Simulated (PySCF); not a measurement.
Compound: C₄H₅O₂ (doublet state).
InChI=1S/C4H5O2/c5-4-1-2-6-3-4/h1H,2-3H2

Computed with PySCF 2.14.0, PBE0-D3(BJ)/def2-SVP geometry optimisation, gas phase.

Take the most abundant isotopes and a rigid rotor. 

(1) Give the principal moments of inertia and the rotational constants in GHz.

(2) What kind of rotor is it?

(3) What does the inertial defect say?

(4) Where do the levels up to J = 2 lie, in MHz?

(5) Predict some low-J microwave lines.

Results:

(1) Ia = 64.27, Ib = 143.61, Ic = 201.48 u·Å²; 505379 MHz·u·Å²/I gives 7863, 3519 and 2508 MHz, that is A = 7.8629, B = 3.5190, C = 2.5083 GHz.

(2) An asymmetric top. Ray's parameter κ = (2B − A − C)/(A − C) = -0.622; −1 is the prolate and +1 the oblate limit.

(3) Not planar: Δ = Ic − Ia − Ib = -6.40 u·Å². For a rigid frame Δ = −2 Σ m c², so Σ m c² = 3.20 u·Å² lies off the ab plane: 3.18 from hydrogen and 0.02 from heavier atoms. The atom farthest from that plane is 0.94 Å away.

(4) Above 0(0,0):
J = 1: 1(0,1) 6027, 1(1,1) 10371, 1(1,0) 11382
J = 2: 2(0,2) 17925, 2(1,2) 21415, 2(1,1) 24447, 2(2,1) 37479, 2(2,0) 37636
The levels of one J sum to (2J + 1)J(J + 1)(A + B + C)/3.

(5) The dipole components are |μa| = 1.96 D, |μb| = 1.41 D, |μc| = 0.09 D. The squared components, which scale the intensities, stand as 1.00 : 0.52 : 0.00 (a : b : c). Some lines, for components of 0.1 D or more:

```csv
type,branch,"J(Ka,Kc)",MHz,lower level (cm⁻¹)
a,Q,"1(1,0) ← 1(1,1)",1011,0.346
b,Q,"4(1,3) ← 4(0,4)",11576,1.939
b,Q,"3(2,1) ← 3(1,2)",12383,1.466
a,R,"3(1,2) ← 2(1,1)",19491,0.815
b,R,"4(1,4) ← 3(0,3)",24301,1.181
b,Q,"3(3,1) ← 3(2,2)",24338,1.853
a,R,"4(3,1) ← 3(3,0)",24473,2.666
b,Q,"4(3,2) ← 4(2,3)",24733,2.653
b,R,"4(2,3) ← 3(1,2)",35609,1.466
b,R,"4(4,1) ← 3(3,0)",58070,2.666
```

For this open shell read J as N, the rotation without spin; fine and hyperfine splittings come on top. No frequency check. ⟨S²⟩ = 0.766 (exact for a doublet: 0.75). No vibrational averaging or centrifugal distortion is included, and the geometry carries the error of its method.

The run took 22 s on an x86-64 server with one thread, shared host. That covers the optimisation of the geometry.
